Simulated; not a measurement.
Input:

Input:
```yaml
crystal:
  periodic: [false, false, false]
  atoms:
    - {symbol: F, position_ang: [-1.02012856, -0.25279695, 0.03047619]}
    - {symbol: C, position_ang: [-0.03126398, 0.59606588, 0.00107136]}
    - {symbol: F, position_ang: [1.04097121, -0.14458031, -0.03119043]}
basis:
  gaussian:
    orbitals: aug-cc-pVDZ
magnetization: {spin_polarized: false}
correlation: {method: ccsd_t, electrons: outside_noble_gas}
output: {forces: true}
```

Q: Which total energy does the run end on?

A: -237.23944 Eh (CCSD(T)/aug-cc-pVDZ). The basis has 69 functions.
